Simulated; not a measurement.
System: C2H6, charge 0, singlet. C2H6 (ethane, SMILES CC).
B3LYP-D3(BJ)/def2-TZVP minimum from the program:
```
C
H 1 1.0919
H 1 1.0919 2 107.56
H 1 1.0919 2 107.56 3 -115.60
C 1 1.5262 2 111.32 4 -122.20
H 5 1.0919 1 111.32 2 180.00
H 5 1.0919 6 107.56 1 122.20
H 5 1.0919 6 107.56 7 115.60
```
Charge 0, spin multiplicity 1.

Wanted: enthalpy of formation at 298 K (by atomisation, with harmonic B3LYP-D3(BJ) thermal terms and the atoms' measured values of the G2/97 table; no spin-orbit terms), in kcal/mol. Radicals and triplets start from unrestricted determinants; spin-orbit coupling is neglected. CBS(X,Y): correlation extrapolated as X^-3, Hartree-Fock from the larger set (Q,5: extrapolated as (X+1)exp(-9√X)). A bracket is a step between two methods taken in the basis named. Functionals run without relativity, which enters their misses. Double hybrids freeze cores in their MP2 part. '+ core + X2C': CCSD(T) terms for core correlation (cc-pwCVTZ) and scalar relativity (cc-pVTZ-DK). For partners of very few electrons the exact lower level stands in for a higher one.

Measured: -20.0 kcal/mol, -83.8 kJ/mol (Active Thermochemical Tables 1.112 (ions: stationary electron), as tabulated in the package chemicals); atomic spin-orbit terms, which the calculations lack, would raise the computed values.

Task: How far off this value is PBE/def2-TZVPD, in which direction, and which of these levels come nearer: r2SCAN/def2-TZVPD, PBE0/def2-TZVPD, wB97M-V/def2-TZVPD, B2PLYP/def2-TZVPD, CCSD(T)/CBS(cc-pVQZ,cc-pV5Z) + core + X2C?

Result: PBE gives -23.4 kcal/mol, 3.4 kcal/mol below it. Errors of the others: r2SCAN/def2-TZVPD 2.0; PBE0/def2-TZVPD 1.5; wB97M-V/def2-TZVPD 0.8; B2PLYP/def2-TZVPD 8.9; CCSD(T)/CBS(cc-pVQZ,cc-pV5Z) + core + X2C 0.0 kcal/mol. Nearer than PBE: r2SCAN/def2-TZVPD, PBE0/def2-TZVPD, wB97M-V/def2-TZVPD, CCSD(T)/CBS(cc-pVQZ,cc-pV5Z) + core + X2C.
